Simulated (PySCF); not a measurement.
# Functional benchmark on one molecule

Molecule: 1-Fluoropropane, C$_{3}$H$_{7}$F.

Atoms are numbered as in `[CH3:1][CH2:2][CH2:3][F:4]`. Each H is labelled by its parent atom.

Geometry PBE0-D3(BJ)/def2-SVP throughout; GIAO in PySCF 2.14, gas phase, one conformer, non-relativistic; equivalent atoms averaged; basis pcSseg-2.

Reference values (measured; solution, not stated per compound (mostly CDCl3 or CCl4); Pretsch, Buehlmann, Badertscher, Structure Determination of Organic Compounds, 4th ed. (2009)): δ(C3) = 85.2 ppm, δ(C2) = 23.6 ppm, δ(C1) = 9.2 ppm, δ(H(C3)) = 4.30 ppm, δ(H(C2)) = 1.68 ppm, δ(H(C1)) = 0.97 ppm. Computed shifts are taken against TMS, calculated as an isolated molecule at each level.

How do the functionals HF, LDA, PBE, BLYP, BP86, OPBE, KT2, KT3, B97-D, B3LYP, PBE0, mPW1PW91, WP04, B97-2, BHandHLYP, CAM-B3LYP, wB97X-D, LC-wPBE perform against the reference? Times are CPU seconds on shared hosts with different chips, so compare them loosely; the GGAs took longer than the global hybrids here, which isn't the general rule, and the cause wasn't traced.

## Answers


```csv
functional,kind,C3,C2,C1,H(C3),H(C2),H(C1),mean abs. error C,mean abs. error H,core-s
HF,Hartree–Fock,79.1,26.3,12.8,4.05,1.43,1.12,4.1,0.22,17
LDA,LDA,93.7,29.6,10.2,4.61,1.67,1.01,5.2,0.12,36
PBE,GGA,91.4,30.4,12.1,4.51,1.64,1.04,5.3,0.11,47
BLYP,GGA,92.3,31.8,12.8,4.53,1.66,1.09,6.3,0.12,48
BP86,GGA,90.9,30.1,12.2,4.50,1.62,1.04,5.1,0.11,48
OPBE,GGA,88.1,29.1,12.6,4.44,1.61,1.01,3.9,0.08,48
KT2,GGA,88.5,29.9,11.9,4.47,1.65,1.04,4.1,0.09,48
KT3,GGA,87.7,30.4,13.0,4.44,1.64,1.06,4.4,0.09,48
B97-D,GGA,89.7,30.6,13.1,4.49,1.64,1.08,5.1,0.11,48
B3LYP,global hybrid,89.4,30.2,12.6,4.39,1.59,1.09,4.7,0.10,22
PBE0,global hybrid,87.9,28.7,12.0,4.34,1.56,1.04,3.5,0.08,36
mPW1PW91,global hybrid,87.8,28.7,12.2,4.32,1.55,1.04,3.6,0.07,37
WP04,global hybrid,89.8,30.1,14.0,4.22,1.53,1.07,5.3,0.11,26
B97-2,global hybrid,87.2,28.9,12.7,4.33,1.56,1.06,3.6,0.08,26
BHandHLYP,global hybrid,85.6,28.5,12.5,4.24,1.53,1.10,2.9,0.11,30
CAM-B3LYP,range-separated hybrid,89.2,29.3,11.9,4.38,1.58,1.10,4.1,0.10,59
wB97X-D,range-separated hybrid,87.6,28.4,12.2,4.29,1.53,1.06,3.4,0.08,52
LC-wPBE,range-separated hybrid,88.3,27.1,11.5,4.32,1.51,1.05,3.0,0.09,59
```

For 13C the closest is BHandHLYP (2.9 ppm, with LC-wPBE practically level) and the furthest BLYP (6.3 ppm).

For 1H the closest is mPW1PW91 (0.07 ppm, with PBE0, B97-2, wB97X-D, OPBE, KT2, LC-wPBE, KT3, B3LYP, CAM-B3LYP practically level) and the furthest HF (0.22 ppm). One molecule is a small sample, and vibrational and solvent effects are absent from the calculation.

Hardware used for the timed runs behind this: one thread of Intel Xeon Platinum 8488C (where recorded). Some machines were shared with other jobs.
